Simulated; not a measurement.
**CH3NOS: vertical energies of changing the electron count, by script**

What does it cost to change the electron count of CH3NOS? Wanted for CH3NOS: vertical energies of changing the electron count.

Computed with an electronic-structure code through its Python package. Level of theory: Hartree-Fock/def2-SVPD.

## (1) The structure



The script holds or builds the structure itself.

## (2) The code

Contents of ip_ch3nos.py:

```python
# -*- coding: utf-8 -*-
import logging
import sys

import dft as az
from rdkit import Chem
from rdkit.Chem import AllChem

logging.basicConfig(stream=sys.stdout, format="%(levelname)s %(message)s")
log = logging.getLogger("dft_job")
log.setLevel(logging.INFO)


def total_energy(molecule, charge=0, unpaired=0):
    calc = (
        molecule.calculation()
        .basis(gaussian="def2-SVPD")
        .functional("hf")
    )
    if charge:
        calc = calc.charge(charge)
    if unpaired:
        calc = calc.spin("collinear", total=unpaired)
    report = calc.run().report
    if report["published_state_doubts"]:
        print("  doubts:", report["published_state_doubts"])
    return report["free_energy_ev"]

rd = Chem.AddHs(Chem.MolFromSmiles("N=C(O)S"))
AllChem.EmbedMolecule(rd, randomSeed=918)
AllChem.UFFOptimizeMolecule(rd)
geometry = az.Crystal.molecule()
for atom, xyz in zip(rd.GetAtoms(), rd.GetConformer().GetPositions()):
    geometry = geometry.atom(atom.GetSymbol(), xyz.round(5).tolist())

parent = total_energy(geometry, 0, 0)
cation = total_energy(geometry, 1, 1)
log.info(f"E(N)   = {parent:.5f} eV")
log.info(f"E(N-1) = {cation:.5f} eV  (1 unpaired)")
log.info(f"vertical ionisation energy {cation - parent:.3f} eV")
anion = total_energy(geometry, -1, 1)
log.info(f"E(N+1) = {anion:.5f} eV  (1 unpaired)")
log.info(f"vertical electron affinity {parent - anion:.3f} eV" + ("" if anion < parent else " (unbound in this basis)"))
log.info(f"fundamental gap IP - EA = {cation + anion - 2 * parent:.3f} eV")
```

## (3) The input behind the calls

The engine receives this input (first run):

```yaml
crystal:
  periodic: [false, false, false]
  atoms:
    - { symbol: "N", position_ang: [-0.19016, 0.40701, 1.18178] }
    - { symbol: C, position_ang: [0.0445, -0.23638, 0.08425] }
    - { symbol: O, position_ang: [-0.8634, -0.20205, -0.97142] }
    - { symbol: S, position_ang: [1.55085, -1.18134, -0.08041] }
    - { symbol: H, position_ang: [-1.06154, 0.96823, 1.30885] }
    - { symbol: H, position_ang: [-1.72675, 0.32464, -0.90941] }
    - { symbol: H, position_ang: [2.2465, -0.08012, -0.61363] }
basis:
  gaussian:
    orbitals: def2-SVPD
hamiltonian:
  xc: hf
```

## (4) Running it

Command:

```
$ python ip_ch3nos.py
```

Log:

```text
INFO E(N)   = -15406.22813 eV
INFO E(N-1) = -15397.39097 eV  (1 unpaired)
INFO vertical ionisation energy 8.837 eV
INFO E(N+1) = -15404.42350 eV  (1 unpaired)
INFO vertical electron affinity -1.805 eV (unbound in this basis)
INFO fundamental gap IP - EA = 10.642 eV
```

It took 30 s on 1 thread of Arm Neoverse V2, shared host; peak memory 0.48 GiB.

## (5) What changed from run to run

The engine's inputs for the other runs:

Run 2, against run 1:

```diff
@@ -15,0 +16,4 @@
+magnetization:
+  spin_polarized: true
+  initial_magnetization: 1.0
+total_charge: 1.0
```

Run 3, against run 1:

```diff
@@ -15,0 +16,4 @@
+magnetization:
+  spin_polarized: true
+  initial_magnetization: 1.0
+total_charge: -1.0
```

## (6) The engine's runs

One row for each of the 3 runs:

```csv
run,system,unpaired or total moment,energy (eV),<S²>,SCF cycles,CPU time (s)
1,CH3NOS,not set,-15406.2281,0.00,15,0.64
2,"CH3NOS, charge +1",1,-15397.3910,0.81,234,14
3,"CH3NOS, charge -1",1,-15404.4235,0.76,264,15
```

Totals carry meaning only in balanced differences at one level of theory.

## (7) Outcome

| quantity | value |
| --- | --- |
| vertical ionisation energy | 8.837 eV |
| vertical electron affinity | -1.805 eV |
| runs compared | 3 |

In words: The ionisation energy is a difference of two total energies at the neutral geometry. The added electron isn't bound in this basis, so the negative affinity reflects the basis as much as the molecule. At this unrelaxed geometry removing an electron costs 8.84 eV and an added one is unbound in this basis (by 1.80 eV). Reading the output:
- The geometry is a force-field or estimated start, not a minimum of this method, and the basis set is short of its limit. All parts are taken at fixed geometry, without zero-point energy. At an unrelaxed start these energies can be a whole eV from those at the minimum, and a small affinity can change sign.
- A negative electron affinity means that the anion is unbound here; its size hangs on the basis and tends to about zero as the basis grows, and so does its part in any gap built on it.
